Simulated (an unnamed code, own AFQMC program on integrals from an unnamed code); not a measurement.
Two steps: the unnamed code writes the Fock matrix and Cholesky factors of the valence space, and afqmc projects on them the lowest state that overlaps trial and start.

```yaml
crystal:
  periodic: [false, false, false]
  atoms:
    - {symbol: C, position_ang: [-0.669294, -0.721562, 0.937254]}
    - {symbol: O, position_ang: [0.022728, -0.156712, -0.120403]}
    - {symbol: Sc, position_ang: [0.913272, 0.899187, -1.305186]}
    - {symbol: Cl, position_ang: [1.445200, 3.122851, -1.158413]}
    - {symbol: H, position_ang: [-1.642117, -0.221664, 1.092587]}
    - {symbol: H, position_ang: [-0.095728, -0.644930, 1.878293]}
    - {symbol: H, position_ang: [-0.867331, -1.792212, 0.750268]}
basis:
  gaussian: {orbitals: def2-SVP}
magnetization: {spin_polarized: true, initial_magnetization: 1}
correlation: {method: ccsd_t, electrons: outside_noble_gas, hamiltonian_folder: ham}
```

```sh
$ dft run in.yaml --threads 1 --pin off --events-out ev --progress --plain --max-ram 24576MiB --backend cuda --devices 0, --max-vram 18GiB
```

afqmc runs on the folder ham with

```
--method phaseless --trial cisd --walkers 3000 --populations 20 --least-time 60 --time-step 0.005 --steps-per-block 50 --equilibration-blocks 40 --max-blocks 4000 --target-error 0.00029 --factor-cut 1e-05 --start spin_pure --seed 3932 --release-times 0.24,0.48,0.8,1.2 --release-step 0.04 --release-every 5 --taylor-order 6
```

Times are imaginary, in 1/Eh. The walk had a cap of 364 s. With eight or more populations the least sampling time is a fifth of least-time, and the error comes from their spread.

Log:

```
orbitals 76  electrons 12 11  factors 653 of 938
reference energy -1333.53893988 Eh
CCSD correlation -0.53892156 Eh in 19 cycles, weight of the determinant in the CISD state 0.8214
energy of the start -1334.077744 Eh
 block  time / (1/Eh)  mean weight  energy / Eh
     1     0.250  0.9995  -1334.062522
     2     0.500  1.0005  -1334.071428
     3     0.750  1.0002  -1334.078866
     4     1.000  1.0001  -1334.083146
     5     1.250  0.9999  -1334.086836
     8     2.000  0.9991  -1334.092960
    13     3.250  0.9993  -1334.092118
    22     5.500  0.9992  -1334.096866
    31     7.750  1.0000  -1334.096809
    40    10.000  1.0007  -1334.094888
    49    12.250  0.9996  -1334.093771
    52    13.000  1.0007  -1334.099703
    58    14.500  0.9995  -1334.097674
    67    16.750  0.9996  -1334.099340
    76    19.000  1.0001  -1334.096070
    85    21.250  1.0002  -1334.096692
    88    22.000  0.9992  -1334.092670
    94    23.500  0.9995  -1334.095860
   103    25.750  1.0006  -1334.094688
   112    28.000  1.0004  -1334.094906
   121    30.250  0.9994  -1334.096797
   130    32.500  0.9999  -1334.096341
   136    34.000  1.0003  -1334.095473
error from the spread of 20 populations
released: time / (1/Eh)  energy / Eh  error  mean overlap
  0.24  -1334.095372  0.000383  1.0023
  0.48  -1334.095216  0.000285  1.0039
  0.80  -1334.095493  0.000439  1.0016
  1.20  -1334.094788  0.000328  1.0099
energy -1334.095851 +/- 0.000306 Eh
(rows thinned)
```

The run passed its tests (sampling time, drift between the halves within three errors, error under three times the target), which doesn't prove that it has relaxed, ending at its cap on processor time.

Against this walk (error 8.3 meV) on the same determinant: CCSD(T) 60.2 meV higher. The error is statistical and leaves out the bias of the constraint. None of these is a sure reference here. Released to 1.20 1/Eh the energy lies 29 ± 12 meV (both errors) above the phaseless value, which shows part or all of the bias of the constraint, and CCSD(T) lies 31.2 meV above the released value.

Cautions: constraint bias not in the error; error above the target (8.3 against 7.9 meV); no relativity below Rb; outer-core shells of the metal frozen.

The walk took 6.1 min on 1 × NVIDIA H100 80GB HBM3 with 2 threads of AMD EPYC 7R13 Processor (Zen 3) (shared host) (the card was shared). The log's last line is the phaseless energy.
